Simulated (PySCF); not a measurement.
Compound: C₅H₆O.
SMILES with atom numbers: `[CH3:1][c:2]1[cH:3][cH:4][cH:5][o:6]1` (hydrogens: H7, H8, H9 on C1; H10 on C3; H11 on C4; H12 on C5)

Computed geometry: GFN2-xTB, gas phase.

(1) List the bond lengths and angles at this level.

Results:

(1) 
```tsv
bond	length (bohr)	order
C1–C2	2.811	single
C2–C3	2.576	aromatic
C3–C4	2.680	aromatic
C4–C5	2.566	aromatic
C5–O6	2.543	aromatic
C2–O6	2.553	aromatic
C1–H7, C1–H8, C1–H9	2.056	single
C3–H10	2.024	single
C4–H11	2.023	single
C5–H12	2.025	single
```

Bonds in one row agree within 0.02 bohr and their mean is given. Orders are formal, as drawn. A selection of angles:
```tsv
angle	degrees
C2–C1–H7	110.5
H7–C1–H8	107.9
H7–C1–H9	109.1
C1–C2–C3	131.7
C1–C2–O6	118.5
C3–C2–O6	109.8
C2–C3–C4	106.4
C2–C3–H10	126.8
C4–C3–H10	126.8
C3–C4–C5	105.8
C3–C4–H11	127.0
C5–C4–H11	127.1
C4–C5–O6	110.6
C4–C5–H12	132.2
O6–C5–H12	117.2
C2–O6–C5	107.4
```

The 4 C–C bonds span 1.358 Å (C4–C5, aromatic) to 1.487 Å (C1–C2, drawn single), a spread of 0.129 Å. O6 (furan-type oxygen) is bent (angle 107.4°). The 6 heavy atoms lie in one plane (0.000 Å rms). The 5-membered ring C2–C3–C4–C5–O6 has internal angles of 105.8° to 110.6° (sum 540°, against 540° for a flat polygon); it is planar, 0.00 Å rms from its mean plane, widest ring torsion 0°.

Point group: Cs (every atom within 0.08 Å of its image). Whether it is a minimum is left open (no frequencies).

The PBE0/pcSseg-1 NMR shielding run behind this (12 atoms in its input) took 11 s of wall time on one thread of Intel Xeon at 2.3 GHz, with a peak memory of 0.67 GiB. The host was shared, so the time is rough.
